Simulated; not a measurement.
Input file for the program: U-CCSD(T)/cc-pVTZ on HF, a point of a bond scan (R = 3.698 Å).

Input:
```yaml
crystal:
  periodic: [false, false, false]
  atoms:
    - {symbol: F, position_ang: [-0.00000000, -0.00000000, -0.09245145]}
    - {symbol: H, position_ang: [0.00000000, 0.00000000, 3.60560655]}
basis:
  gaussian:
    orbitals: cc-pVTZ
correlation: {method: ccsd_t, electrons: outside_noble_gas}
scf: {omitted_lower_state_checks: [cluster_reference]}
magnetization: {spin_polarized: true, initial_magnetization: 0}
```

The head of its log:

```
WARN dft: RAYON_NUM_THREADS=1 ignored (pool sized by the plan → 1); use --threads N
Functional definition: HF
these checks for a lower state are left out or cut short: cluster_reference
integrals: 0.01 GiB planned
251 factors; integrals over basis functions are off by at most 2.5e-4 eV
mean field: 0.06 GiB planned
mean field evaluation 1: about -2706.8752 eV, gradient 2.9e1 eV
mean field evaluation 2: about -2706.8752 eV, gradient 2.9e1 eV
mean field evaluation 4: about -2708.7714 eV, gradient 1.4e1 eV
mean field evaluation 8: about -2708.7715 eV, gradient 1.4e1 eV
mean field evaluation 16: about -2711.4389 eV, gradient 3.3e-6 eV
mean field evaluation 32: about -2718.5631 eV, gradient 6.0e-3 eV
mean field evaluation 64: about -2718.5631 eV, gradient 7.9e-5 eV
mean field evaluation 96: about -2718.5631 eV, gradient 7.9e-5 eV
mean field evaluation 128: about -2718.5609 eV, gradient 4.4e-1 eV
mean field -2718.56307472 eV, -99.9053502879 hartree, gradient 9.1e-10 eV, S^2 1.003226; 9 other end points of the search recorded, 0 dependent functions left out
1 core orbitals not correlated
reference -2718.56307472 eV, -99.9053502879 hartree; 4, 4 occupied and 39, 39 virtual orbitals, 251 factors
```

Question: Give the final energy of this run.

Answer: -100.1202 hartree (reference determinant -99.9054, T1 diagnostic 0.005). Its determinant has ⟨S²⟩ = 1.00, a mixture of spin states.
